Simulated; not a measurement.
**Cost against result**

Saddle point of CHCl2F, closed shell (CCl₂ + HF → CHCl₂F ([F][CH]([Cl])[Cl]); bonds formed: C1–H4, C1–F5; bonds broken: H4–F5), PBE0-D4/def2-TZVP structure:

| atom | x (Å) | y (Å) | z (Å) |
| --- | --- | --- | --- |
| C1 | 0.0578 | -0.3450 | -0.2735 |
| Cl2 | 1.6824 | -0.1084 | -0.5717 |
| Cl3 | -0.3163 | -1.5474 | 0.8212 |
| H4 | -0.7076 | 0.5653 | -0.4321 |
| F5 | -0.7163 | 1.4353 | 0.4560 |

Barriers are electronic and count from the start structure reached by relaxing down the imaginary mode.

Basis: as named in each row; cores frozen in the correlated methods. B3LYP uses VWN-RPA correlation. Extrapolation: Hartree–Fock as exp(−7.88 √X), correlation as X^−2.97.

Times are rough, for one single point on 2 threads of a shared host (Arm Neoverse V1).

The estimate by CCSD(T) at an estimated basis limit (MP2 extrapolated from triple and quadruple zeta, plus CCSD(T) − MP2 in triple zeta) is 0.835 eV.

```tsv
method	basis	time (s)	barrier (eV)	method less estimate
HF	STO-3G	under 1	2.206	1.371
SPW92	def2-SVP	under 1	-0.036	-0.871
PBE-D4	STO-3G	under 1	-0.287	-1.122
PBE-D4	def2-SVP	under 1	0.147	-0.689
B3LYP-D4	6-31G	under 1	0.042	-0.793
PBE0-D4	def2-SVP	under 1	0.467	-0.368
SPW92	def2-TZVPP	1	0.177	-0.658
CCSD(T)	def2-SVP	2	0.787	-0.048
PBE-D4	def2-TZVPP	2	0.359	-0.476
BLYP-D4	def2-TZVPP	2	0.427	-0.408
BHLYP-D4	def2-TZVPP	2	0.905	0.070
PBE0-D4	def2-TZVPP	2	0.628	-0.208
B3LYP-D4	def2-TZVPP	2	0.629	-0.207
CAM-B3LYP-D4	def2-TZVPP	2	0.682	-0.153
r2SCAN-D4	def2-TZVPP	3	0.425	-0.411
B2PLYP	def2-TZVPP	4	0.691	-0.145
r2SCAN0-D4	def2-TZVPP	4	0.668	-0.167
RPA on PBE	def2-TZVPP	4	0.773	-0.063
PBE-QIDH	def2-TZVPP	4	0.782	-0.054
wB97M-V	def2-SVP	4	0.604	-0.231
wB97X-V	def2-TZVPP	6	0.730	-0.106
B97M-V	def2-TZVPP	7	0.587	-0.248
wB97M-V	def2-TZVPP	7	0.763	-0.072
MP2	def2-QZVPP	10	0.769	-0.066
CCSD(T)	def2-TZVPP	35	0.867	0.032
```

All methods are single points on the PBE0-D4 structures; a negative value means that the method puts the saddle structure below the start.

No T1 diagnostic of these runs exceeds 0.027. The T1 diagnostic is large here, which may signal multireference character or strong orbital relaxation, so CCSD(T) is less sure. The restricted Hartree–Fock reference is unstable towards an unrestricted one at one or more of these structures.

Labels in which every atom is bracketed show which atoms are joined, not bond orders.
